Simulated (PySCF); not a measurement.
# Ways to converge the SCF of PH (triplet)

The same problem is solved with other solver options, one edit a run.

Program: PySCF 2.14.0. Level of theory: method and basis as typed in the scripts. These are calculated values, not measurements.

### 1 Starting geometry

PH (triplet): 2 atoms, charge 0, spin multiplicity 3.

Bond lengths: P1–H2 1.246 Å.

### 2 Base script

Input file input.py:

```python
from pyscf import gto, scf, tdscf

mol = gto.M(
    atom='P 0 0 0; H 0 0 1.246',
    basis='cc-pvdz-dk',
    charge=0,
    spin=2,
    verbose=3,
)
mf = scf.UHF(mol)
mf = mf.sfx2c1e()
mf = mf.density_fit(auxbasis='def2-universal-jkfit')
mf.kernel()
td = tdscf.TDHF(mf)
td.nstates = 6
td.kernel()
td.analyze()
mf.dip_moment()
print('orbital energies (hartree):', [e[max(0, n-3):n+3].round(4) for e, n in zip(mf.mo_energy, mol.nelec)])
```

Command:

```bash
$ python input.py
```

Its log is not repeated here.

Base result: E(SCF) = -342.082907 Eh, ⟨S²⟩ = 2.022, μ = 0.86 D, excitations 4.09, 4.09, 8.08, 8.08, 9.06 eV.

The bond length is a typed value, not an optimised one. The triplet is typed in the script; nothing here shows that it is the ground state.

### 3 Point-group symmetry on

Variant 1 changes point-group symmetry: off → on.

Edit input.py of step 2 so:

```diff
@@ -7,2 +7,3 @@
     spin=2,
+    symmetry=True,
     verbose=3,
```

Command:

```bash
$ python input.py
```

The log of the run:

```text
converged SCF energy = -342.082906773239  <S^2> = 2.021912  2S+1 = 3.0145726
Excitation energies (eV)
[ 4.09494422  4.09494422  8.07810173  8.07810173  9.06407149 11.80917733]

** Excitation energies and oscillator strengths **
Excited State   1:  E1y      4.09494 eV    302.77 nm  f=0.0217
Excited State   2:  E1x      4.09494 eV    302.77 nm  f=0.0217
Excited State   3:  E1y      8.07810 eV    153.48 nm  f=0.0001
Excited State   4:  E1x      8.07810 eV    153.48 nm  f=0.0001
Excited State   5:   A1      9.06407 eV    136.79 nm  f=0.0003
Excited State   6:   A1     11.80918 eV    104.99 nm  f=0.7188
Dipole moment(X, Y, Z, Debye):  0.00000, -0.00000,  0.86014
orbital energies (hartree): [array([-0.4885, -0.3815, -0.3815,  0.2024,  0.3956,  0.5589]), array([-5.3655, -0.7462, -0.4346,  0.06  ,  0.06  ,  0.2294])]
```

Wall time 1.3 s (1 thread, shared host).

This run: E(SCF) = -342.082907 Eh (no change), ⟨S²⟩ = 2.022, μ = 0.86 D, excitations 4.09, 4.09, 8.08, 8.08, 9.06 eV.

The absorption lines that the run found.

| excitation energy (eV) | relative intensity |
| --- | --- |
| 4.09 | 6 |
| 11.81 | 100 |

### 4 Convergence threshold 1e-13 hartree

Variant 2 changes convergence threshold: default → 1e-13 hartree.

Edit input.py of step 2 so:

```diff
@@ -12,2 +12,3 @@
 mf = mf.density_fit(auxbasis='def2-universal-jkfit')
+mf.conv_tol = 1e-13
 mf.kernel()
```

Command:

```bash
$ python input.py
```

The log of the run:

```text
WARN: HOMO -0.174256886461751 >= LUMO -0.174256886465017

converged SCF energy = -342.082906773243  <S^2> = 2.0219121  2S+1 = 3.0145727
Excitation energies (eV)
[ 4.09493923  4.09493923  8.07809626  8.07809626  9.06406951 11.80917634]

** Excitation energies and oscillator strengths **
Excited State   1:      4.09494 eV    302.77 nm  f=0.0217
Excited State   2:      4.09494 eV    302.77 nm  f=0.0217
Excited State   3:      8.07810 eV    153.48 nm  f=0.0001
Excited State   4:      8.07810 eV    153.48 nm  f=0.0001
Excited State   5:      9.06407 eV    136.79 nm  f=0.0003
Excited State   6:     11.80918 eV    104.99 nm  f=0.7188
Dipole moment(X, Y, Z, Debye): -0.00000, -0.00000,  0.86014
orbital energies (hartree): [array([-0.4885, -0.3815, -0.3815,  0.2024,  0.3956,  0.5589]), array([-5.3655, -0.7462, -0.4346,  0.06  ,  0.06  ,  0.2294])]
```

Wall time 1.4 s (1 thread, shared host).

Outcome: E(SCF) = -342.082907 Eh (no change), ⟨S²⟩ = 2.022, μ = 0.86 D, excitations 4.09, 4.09, 8.08, 8.08, 9.06 eV.

Spectrum from the printed roots.

```csv
excitation energy (eV),relative intensity
4.09,6
11.81,100
```

### 5 Initial guess chk

Variant 3 changes initial guess: minao → chk.

Edit input.py of step 2 so:

```diff
@@ -12,2 +12,3 @@
 mf = mf.density_fit(auxbasis='def2-universal-jkfit')
+mf.init_guess = 'chk'
 mf.kernel()
```

Command:

```bash
$ python input.py
```

The log of the run:

```text
WARN: HOMO -0.174256886461751 >= LUMO -0.174256886465017

converged SCF energy = -342.082906773239  <S^2> = 2.021912  2S+1 = 3.0145726
Excitation energies (eV)
[ 4.09494422  4.09494422  8.07810173  8.07810173  9.06407149 11.80917733]

** Excitation energies and oscillator strengths **
Excited State   1:      4.09494 eV    302.77 nm  f=0.0217
Excited State   2:      4.09494 eV    302.77 nm  f=0.0217
Excited State   3:      8.07810 eV    153.48 nm  f=0.0001
Excited State   4:      8.07810 eV    153.48 nm  f=0.0001
Excited State   5:      9.06407 eV    136.79 nm  f=0.0003
Excited State   6:     11.80918 eV    104.99 nm  f=0.7188
Dipole moment(X, Y, Z, Debye): -0.00000, -0.00000,  0.86014
orbital energies (hartree): [array([-0.4885, -0.3815, -0.3815,  0.2024,  0.3956,  0.5589]), array([-5.3655, -0.7462, -0.4346,  0.06  ,  0.06  ,  0.2294])]
```

Run time: 1.4 s. Hardware: 1 thread, shared host.

This run: E(SCF) = -342.082907 Eh (no change), ⟨S²⟩ = 2.022, μ = 0.86 D, excitations 4.09, 4.09, 8.08, 8.08, 9.06 eV.

The absorption lines that the run found.

excitation energy (eV) (relative intensity): 4.09 (6), 11.81 (100)

### 6 All runs together

```tsv
run	E(SCF) (hartree)	from base (eV)	gap, α spin (eV)	SCF dipole (D)	after the SCF
base	-342.082907	0	15.89	0.86	lowest root found 4.09 eV
point-group symmetry on	-342.082907	0.0000	15.89	0.86	lowest root found 4.09 eV
convergence threshold 1e-13 hartree	-342.082907	0.0000	15.89	0.86	lowest root found 4.09 eV
initial guess chk	-342.082907	0.0000	15.89	0.86	lowest root found 4.09 eV
```

Wall time on 1 thread, shared host, start-up included: base 1.3 s; point-group symmetry on 1.3 s; convergence threshold 1e-13 hartree 1.4 s; initial guess chk 1.4 s.

**Reading.** The SCF energy stays the same, to the digits that matter, with point-group symmetry on or convergence threshold 1e-13 hartree or initial guess chk. PySCF falls back to minao for a guess that it doesn't know or can't read, so that run repeats the base.
